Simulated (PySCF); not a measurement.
C2H6O, charge -1, doublet, at the geometry of the source list (a state made from the parent by changing its charge; the spin is typed, not shown lowest) (in this run its highest filled SCF level lies above zero, so its values depend strongly on the basis, on diffuse functions most of all). Base run: CCSD(T)/def2-SV(P) run with PySCF.

Input for PySCF:
```python
from pyscf import gto, scf, cc

mol = gto.M(
    atom='''
C     1.16640000    0.05490000   -0.08030000
O    -0.03540000    0.25290000   -0.77830000
C    -1.17010000   -0.02840000   -0.00110000
H     1.26910000   -0.98730000    0.24800000
H     1.22750000    0.70680000    0.80050000
H     1.97150000    0.29950000   -0.76960000
H    -1.17600000   -1.07450000    0.33100000
H    -2.03540000    0.15660000   -0.63370000
H    -1.21760000    0.61960000    0.88340000
''',
    basis='def2-sv(p)',
    charge=-1,
    spin=1,
    verbose=4,
)

mf = scf.UHF(mol)
mf.kernel()

mycc = cc.CCSD(mf)
mycc.kernel()
et = mycc.ccsd_t()
print('E(CCSD(T)) = %.10f' % (mycc.e_tot + et))
mf.analyze()
```

Variants of this job, named by their change:

```csv
change,ΔE vs base (kcal/mol),MP2 correlation (Eh),CC correlation without the perturbative part (Eh),basis functions,core-seconds (rough)
base,0.000,-0.45676,-0.49121,54,30
cc.iterative_damping = 0.8,0.000,-0.45676,-0.49121,54,30
cc.conv_tol = 1e-5,0.000,-0.45676,-0.49121,54,30
frozen = 3,4.24,-0.44953,-0.48456,54,20
cc.conv_tol = 1e-9,0.000,-0.45676,-0.49121,54,30
method = cisd,43.19,-,-,54,7
frozen = 2,2.89,-0.45180,-0.48667,54,20
cart = on,-16.54,-0.47055,-0.50497,57,30
density fitting = JK and correlation,-0.016,-0.45677,-0.49133,54,30
method = mp2,29.61,-0.45676,-,54,1
```

Open shells are given as the SCF converged; they aren't shown to be the lowest states, and a large step between rows can be another state.
